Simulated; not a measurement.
Calculation: the program with frozen-core CCSD(T)/cc-pVQZ // CAM-B3LYP-D3(BJ)/def2-TZVP. The geometry is that of the parent before the electron was removed.

Input:
```yaml
crystal:
  periodic: [false, false, false]
  atoms:
    - { symbol: C, position_ang: [-0.054175, -0.982848, 1.284741] }
    - { symbol: C, position_ang: [-1.073182, 0.102665, 1.244134] }
    - { symbol: C, position_ang: [-2.175844, -0.655444, 0.590094] }
    - { symbol: C, position_ang: [-1.445892, -1.226382, 1.756096] }
    - { symbol: H, position_ang: [0.276954, -1.435058, 0.351872] }
    - { symbol: H, position_ang: [0.715692, -0.906341, 2.043816] }
    - { symbol: H, position_ang: [-1.08567, 1.060151, 1.733565] }
    - { symbol: H, position_ang: [-2.013564, -1.081599, -0.398056] }
    - { symbol: H, position_ang: [-3.185959, -0.30426, 0.766392] }
    - { symbol: H, position_ang: [-1.808263, -1.516541, 2.726134] }
basis:
  gaussian: { orbitals: cc-pVQZ }
correlation:
  method: ccsd_t
total_charge: 1
magnetization:
  spin_polarized: true
  initial_magnetization: 1
```

Output:

```
Functional definition: HF
2316 factors; integrals over basis functions are off by at most 1.0e-3 eV
mean field evaluation 1: about -4202.5427 eV, gradient 3.1e1 eV
mean field evaluation 2: about -4202.5436 eV, gradient 3.1e1 eV
mean field evaluation 4: about -4207.6525 eV, gradient 3.1e0 eV
mean field evaluation 8: about -4207.8143 eV, gradient 3.2e-1 eV
mean field evaluation 16: about -4207.6523 eV, gradient 3.1e0 eV
mean field evaluation 32: about -4205.7506 eV, gradient 6.0e-3 eV
mean field evaluation 64: about -4201.2963 eV, gradient 1.4e1 eV
mean field -4207.81710453 eV, -154.6344264305 hartree, gradient 3.2e-6 eV, S^2 0.790490; 2 other end points of the search recorded, 0 dependent functions left out
determinant -4207.81710453 eV, -154.6344264305 hartree, with singles and doubles -4226.89239127 eV, -155.3354302887 hartree
determinant -4205.75056868 eV, -154.5584826387 hartree, with singles and doubles -4225.01845272 eV, -155.2665643170 hartree
determinant -4204.82928097 eV, -154.5246259401 hartree, with singles and doubles -4224.53469662 eV, -155.2487866085 hartree
4 core orbitals not correlated
reference -4207.81710453 eV, -154.6344264305 hartree; 11, 10 occupied and 385, 386 virtual orbitals, 2316 factors
second order -17.77773151 eV of doubles, -0.00000000 eV of singles
cycle   1  -18.54567415 eV  change    -2.0e0 eV  update   2.7e-2
cycle   2  -18.61421207 eV  change   -6.9e-2 eV  update   5.9e-3
cycle   3  -18.60815378 eV  change    6.1e-3 eV  update   2.6e-3
cycle   4  -18.61007963 eV  change   -1.9e-3 eV  update   1.1e-3
cycle   5  -18.61060593 eV  change   -5.3e-4 eV  update   6.4e-4
cycle   6  -18.61111734 eV  change   -5.1e-4 eV  update   2.5e-4
cycle   7  -18.61133151 eV  change   -2.1e-4 eV  update   9.6e-5
cycle   8  -18.61131348 eV  change    1.8e-5 eV  update   3.2e-5
cycle   9  -18.61129241 eV  change    2.1e-5 eV  update   1.4e-5
cycle  10  -18.61128681 eV  change    5.6e-6 eV  update   4.4e-6
perturbative correction -0.85477904 eV, -0.0314125504 hartree
Total energy: -4227.28317037 eV, -155.3497911558 hartree
```

Cost: about 90 core-minutes (a rough figure).
